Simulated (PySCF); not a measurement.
A series of substituents X on one scaffold: allenyl-X. Isolated molecules, 0 K electronic values unless said otherwise. One relaxed conformer stands for each flexible species; it need not be the lowest. Strings in code marks are SMILES.

The numbers are results of ωB97X-D3(BJ)/def2-TZVP // PBE0-D3(BJ)/def2-TZVP (PySCF), not measurements. Excitations are Tamm–Dancoff values on a coarser integration grid. The basis has no diffuse functions, so Rydberg states are missing or too high.

```
species                        HOMO (eV)  T1 excitation (TDA) (eV)
-----------------------------  ---------  ------------------------
X = H (`C(=C)=C`)                 -10.16                         –
X = methyl (`C=C=CC`)              -9.61                       ___
X = bromo (`C=C=CBr`)              -9.61                       ___
X = iodo                           -9.25                      3.85
X = cyano (`C=C=CC#N`)            -10.53                      4.19
X = methylamino (`C(NC)=C=C`)      -8.11                      4.32
```

Q: What belongs in the gaps?

A: 
- X = methyl (`C=C=CC`), T1 excitation (TDA) (eV): 4.78
- X = bromo (`C=C=CBr`), T1 excitation (TDA) (eV): 4.47
